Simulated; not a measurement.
bcc K was calculated with PBEsol (plane waves, PAW).

Numerical settings: plane-wave cutoff 520 eV, 18×18×18 k mesh, Fermi–Dirac smearing 0.072 eV (set by the program), scalar-relativistic PAW data made under PBE.

Computed at the level's own relaxed cell.

Hill averages of the elastic tensor: K = 3.7 GPa, G = 1.3 GPa. Volume 70.930 Å³/atom, mean atomic mass 39.098 u.

### Question
Work out the density, the sound velocities of a polycrystal and the elastic Debye temperature at this level.

### Answer
ρ = 1.66054 × 39.098/70.930 = 0.915 g/cm³. v_l = √[(K + 4G/3)/ρ] = 2.437 km/s and v_t = √(G/ρ) = 1.192 km/s. The mean follows from 3/v_m³ = 1/v_l³ + 2/v_t³: v_m = 1.339 km/s. Θ_D = (ħ/k_B) v_m (6π²/V)^(1/3) = 76.38 K Å s/km × 1.339 × 0.9416 Å⁻¹ = 96 K, counting all atoms of the cell.
